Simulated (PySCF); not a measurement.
Compound: C4H8S.
Atom-mapped SMILES: `[CH2:1]=[CH:2][S:3][CH2:4][CH3:5]` (hydrogens: H6, H7 on C1; H8 on C2; H9, H10 on C4; H11, H12, H13 on C5)

Computed, not measured: PBE0-D3(BJ)/def2-TZVP geometry optimisation, gas phase (PySCF).

(1) What internal coordinates does the optimisation give?

Answers

(1) 
```tsv
bond	length (Å)	order
C1=C2	1.330	double
C2–S3	1.736	single
S3–C4	1.802	single
C4–C5	1.517	single
C1–H6	1.082	single
C1–H7	1.083	single
C2–H8	1.087	single
C4–H9, C4–H10	1.093	single
C5–H11, C5–H12, C5–H13	1.092	single
```

Bonds in one row agree within 0.01 Å and their mean is given. Orders are formal, as drawn. A selection of angles:
```tsv
angle	degrees
C2–C1–H6	123.2
C2–C1–H7	119.8
H6–C1–H7	117.0
C1–C2–S3	129.9
C1–C2–H8	119.8
S3–C2–H8	110.3
C2–S3–C4	103.3
S3–C4–C5	114.1
S3–C4–H9	108.1
S3–C4–H10	104.3
C5–C4–H9	112.1
H9–C4–H10	106.8
C4–C5–H11	110.4
C4–C5–H12	111.4
H11–C5–H12	108.2
```

Dihedral angles: C1–C2–S3–C4 -3° (synperiplanar); C2–S3–C4–C5 -77° (synclinal). The mirror-image conformer, all signs reversed, is as good.

Of the pairs four or more bonds apart, H6···H9 is among the closest relative to their van der Waals radii: 2.21 Å, 92 % of the sum of Bondi's values. The 2 C–C bonds span 1.330 Å (C1=C2, drawn double) to 1.517 Å (C4–C5, drawn single), a spread of 0.187 Å. The C–S distances run from 1.736 Å (C2–S3, drawn single) to 1.802 Å (S3–C4, drawn single), a spread of 0.066 Å.

Point group: C1 (no symmetry element, even within 0.4 Å). No PBE0-D3(BJ)/def2-TZVP frequencies stand behind this structure, so it isn't proved a minimum. The numbers are those of one conformer.

The PBE0-D3(BJ)/def2-TZVP geometry optimisation behind this (13 atoms in its input) took 89 s of wall time on one thread of Intel Xeon 6975P-C, with a peak memory of 1 GiB. The host was shared, so the time is rough.
